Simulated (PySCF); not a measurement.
## How the functional moves excitation energies

Compound: N-methylacrylamide, C4H7NO.
SMILES: `C=CC(=O)NC`

Linear-response calculations in the def2-SVPD basis (PySCF; singlets by full response, triplets Tamm–Dancoff, core orbitals frozen in the response; HF means time-dependent Hartree–Fock). 'Strongest' is the level of largest summed f among the singlets computed (10 roots, of which the last may lack a degenerate partner); it can jump between rows when another state enters that window. S1 is the lowest singlet of each run and needn't be the same state throughout; f(S1) is that of one state. Isolated species at its PBE0-D3(BJ)/def2-SVP geometry (one conformer only).

| functional | kind | S1 (eV) | f(S1) | strongest (eV) | T1 (eV) | HOMO (eV) | gap (eV) | ionisation energy, ΔSCF (eV) |
| --- | --- | --- | --- | --- | --- | --- | --- | --- |
| LDA | LDA | 3.89 | 0.000 | 6.13 | 3.65 | -6.00 | 3.76 | 9.44 |
| PBE | GGA | 3.91 | 0.000 | 6.14 | 3.64 | -5.80 | 3.80 | 9.51 |
| B3LYP | global hybrid, 20% exact exchange | 4.54 | 0.000 | 6.37 | 3.95 | -7.19 | 5.90 | 9.48 |
| PBE0 | global hybrid, 25% exact exchange | 4.65 | 0.000 | 6.49 | 3.88 | -7.44 | 6.38 | 9.47 |
| BHandHLYP | global hybrid, 50% exact exchange | 5.28 | 0.000 | 6.66 | 3.82 | -8.72 | 8.72 | 9.43 |
| CAM-B3LYP | range-separated hybrid | 4.90 | 0.000 | 6.57 | 3.93 | -8.86 | 8.93 | 9.64 |
| wB97X-D | range-separated hybrid | 4.87 | 0.000 | 6.58 | 4.04 | -9.35 | 10.09 | 9.59 |
| LC-wPBE | range-separated hybrid | 5.06 | 0.000 | 6.78 | 3.82 | -10.18 | 11.41 | 9.75 |
| HF | Hartree–Fock | 6.25 | 0.000 | 6.86 | 3.35 | -10.53 | 13.05 | not settled |

S1 runs from 3.89 eV (LDA) to 6.25 eV (HF), a spread of 2.36 eV, while the orbital gap spreads over 9.3 eV. Along PBE (0%), B3LYP (20%), PBE0 (25%), BHandHLYP (50%), HF (100%) S1 rises with the share of exact exchange. −ε(HOMO) comes closest to its own ΔSCF ionisation energy with wB97X-D (-0.24 eV) and misses most with PBE (-3.71 eV). 'Not settled' means that the ion's SCF failed to converge or may have ended in another state than the lowest.

Cost: 9 timed runs behind this (inputs of 13 atoms) took 19 s to 5.7 min of wall time each (median 2.1 min), on one thread of Arm Neoverse V1 (where recorded). Among them: TDDFT HF/def2-SVPD, 19 s; TDDFT BHandHLYP/def2-SVPD, 98 s; TDDFT PBE0/def2-SVPD, 1.9 min; TDDFT PBE/def2-SVPD, 2.2 min; TDDFT CAM-B3LYP/def2-SVPD, 2.3 min; TDDFT LC-wPBE/def2-SVPD, 5.7 min. This isn't a like-for-like benchmark. Some hosts were shared with other jobs, which can slow a run.
